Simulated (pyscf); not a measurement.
Single points on ωB97X-D3(BJ)/def2-SVP structures (PySCF, gas phase).

### Question
For the elementary gas-phase step Cl–InH–Cl + H₂S -> HCl + HS–InH–Cl (singlet surface; Cl–In, H–S broken, Cl–H, In–S formed), what barrier and reaction energy does HF/def2-TZVP give, measured from the separated reactants?

### Answer
ΔE‡ = 83.1 kJ/mol, ΔE = +38.5 kJ/mol. ωB97M-D3(BJ)/def2-TZVP gives 14.3 kJ/mol and +25.2 kJ/mol. Zero-point energy shifts the barrier by -0.7 kJ/mol. It is a four-centre exchange, with an imaginary mode of 573i cm⁻¹. On the reactant side the descent ends in an adduct with a In–S contact, 76.9 kJ/mol under the separated species and 70.4 kJ/mol under the saddle at ωB97X-D3(BJ)/def2-TZVP. On the product side the descent ends in an adduct with a Cl–In contact, 38.3 kJ/mol under the separated species and 10.8 kJ/mol under the saddle at ωB97X-D3(BJ)/def2-TZVP. What is counted as formed (In–S) is already present as a longer contact in the reactant adduct; forming that adduct is a step of its own. What is counted as broken (Cl–In) persists as a longer contact in the product adduct; parting that adduct is a step of its own. At ωB97X-D3(BJ)/def2-TZVP the barrier from the zero used here is -6.5 kJ/mol. One saddle was located; it need not be the lowest between these sides. Elements past Kr carry the def2 core potentials, without spin-orbit coupling.
